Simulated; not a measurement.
One group Y is varied and pulled off as a radical: Y-Bi(OH)2. Gas-phase values, no solvent. Each species was relaxed from one start; no search for lower structures was made at this level. In the def2 sets, heavy atoms carry core potentials. Strings in code marks are SMILES. Quantity: electronic energy of homolysis of the metal–ligand bond (relaxed doublet parts, no counterpoise, zero-point or spin–orbit term). Level 1: PBE-D3(BJ)/def2-TZVP // PBE0-D3(BJ)/def2-SVP. Level 2: B3LYP-D3(BJ)/def2-TZVP // PBE0-D3(BJ)/def2-SVP. B3LYP has the VWN-RPA correlation part, as in Gaussian.

```
case                                                                                       level 1 (kcal/mol)  level 2 (kcal/mol)
-----------------------------------------------------------------------------------------  ------------------  ------------------
allyl: `C=C[CH2][Bi]([OH])[OH]`                                                                          42.5                39.8
isopropyl: `C[CH](C)[Bi]([OH])[OH]`                                                                      50.4                48.4
n-butyl: `CCC[CH2][Bi]([OH])[OH]`                                                                        54.6                52.0
trifluoromethyl: `[OH][Bi]([OH])[C](F)(F)F` (H–O–Bi–O torsion 59°, O–Bi–O–H torsion -57°)                54.8                52.7
methyl: `[CH3][Bi]([OH])[OH]` (O–Bi–O–H torsion 65°, O–Bi–O–H torsion -65°)                              58.8                55.5
2,2,2-trifluoroethyl: `[OH][Bi]([OH])[CH2]C(F)(F)F`                                                      59.6            withheld
vinyl: `C=[CH][Bi]([OH])[OH]`                                                                            65.1                63.0
phenyl: `[OH][Bi]([OH])[c]1ccccc1`                                                                       65.3                64.1
```

Task: Fit level 2 = a + b·x to the 7 complete rows by least squares, with x = level 1 in kcal/mol. Give a, b and the rms residual, and predict the withheld value.

Result: Means of the 7 rows: x̄ = 55.929, ȳ = 53.643 kcal/mol. Σ(x − x̄)² = 394.11 and Σ(x − x̄)(y − ȳ) = 407.27, so b = 1.033 and a = ȳ − b·x̄ = -4.13 kcal/mol. The rms residual is 0.56 kcal/mol. At x = 59.6 the line gives 57.4 kcal/mol. The run for 2,2,2-trifluoroethyl: `[OH][Bi]([OH])[CH2]C(F)(F)F` gave 57.1 kcal/mol, so the line is off by 0.3 kcal/mol, within twice the rms residual.

Codes: unnamed code.
